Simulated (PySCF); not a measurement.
## What binds to cyanide, and how strongly

Gas-phase complexes of cyanide (charge -1), each in one structure from a short search with a few starts, optimised by PBE0-D3(BJ)/def2-SVPD or PBE0-D3(BJ)/def2-TZVPD; other ways of binding may lie lower. Energies in kcal/mol, wB97M-D3(BJ)/def2-TZVPD, counterpoise-corrected (PySCF): interaction is complex less parts frozen as they stand in it, binding adds what it costs to deform them. Contacts are written partner···cyanide; electrostatic, Pauli and orbital are terms of the uncorrected same energy, whose rest is dispersion or correlation.

4 other partners are left out, for which the search missed the form known or expected to bind best.

Frequency runs check only 2 of the 7 structures; an imaginary mode is left, so that the point isn't a minimum, in the complex with methane (18i cm⁻¹).

**Question.** Order these partners of cyanide by binding energy, strongest first: methane, methanol, sulfur difluoride, BeF2, aluminium trifluoride, fluoromethane, sulfur dioxide.

**Answer.** aluminium trifluoride (-78.3), BeF2 (-58.3), sulfur difluoride (-33.2), sulfur dioxide (-24.3), methanol (-17.0), fluoromethane (-9.2), methane (-2.9).
| partner | contact | distance (Å) | binding | interaction | electrostatic | Pauli | orbital |
| --- | --- | --- | --- | --- | --- | --- | --- |
| aluminium trifluoride | Al···N | 1.87 | -78.3 | -100.3 | -119.8 | 73.5 | -53.7 |
| BeF2 | Be···N | 1.66 | -58.3 | -79.0 | -91.3 | 58.1 | -46.0 |
| sulfur difluoride | S···C | 1.80 | -33.2 | -59.4 | -189.1 | 322.9 | -192.7 |
| sulfur dioxide | S···C | 1.97 | -24.3 | -27.6 | -142.9 | 245.6 | -129.4 |
| methanol | H···N | 1.70 | -17.0 | -18.5 | -26.7 | 24.4 | -15.6 |
| fluoromethane | C···N | 2.90 | -9.2 | -9.3 | -10.8 | 5.8 | -3.7 |
| methane | H···N | 2.34 | -2.9 | -2.9 | -3.2 | 4.3 | -3.7 |

Time and hardware: 9 timed runs behind this (inputs of 5 to 8 atoms) needed 13 s to 6.3 min of wall time each (median 26 s), on one thread of various AMD EPYC and Intel Xeon processors. The hosts were shared, so the times are rough.
